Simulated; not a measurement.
`CB[O]` radical. Charge 0, multiplicity 2.

Cartesian coordinates in Å:
```
C 0.7036 -0.0577 0.1030
B -0.8580 0.0466 -0.1336
O -1.6074 -0.9013 -0.5857
H 1.1002 -1.0372 -0.1597
H 0.9142 0.1555 1.1542
H 1.2007 0.7130 -0.4915
H -1.4532 1.0811 0.1133
```

**Question.** List the harmonic frequencies (cm⁻¹, unscaled) at PBE0-D4/def2-TZVP. (Best estimate.)

**Answer.** Computed: 116, 285, 628, 746, 857, 917, 965, 1263, 1401, 1450, 1454, 2415, 3056, 3133, 3169.

**Question.** Is this a minimum?

**Answer.** Yes, all 15 modes are real.

**Question.** Give the ideal-gas thermochemistry at 298.15 K and 1 bar (rigid rotor, harmonic oscillator; point group Cs, symmetry number 1).

**Answer.** Zero-point energy 130.7 kJ/mol; H(298) − E = 144.8 kJ/mol; entropy 277.5 J/(mol·K), of which translation 155.7, rotation 91.7, vibration 24.3, electronic 5.8; G(298) − E = 62.0 kJ/mol.

Wall-clock times of runs on this molecule (7 atoms): PBE0-D4/def2-TZVP relaxation, 19 s; PBE0-D4/def2-TZVP vibrational analysis, 75 s. They ran on 2 threads (processor not recorded). The program was a development build.
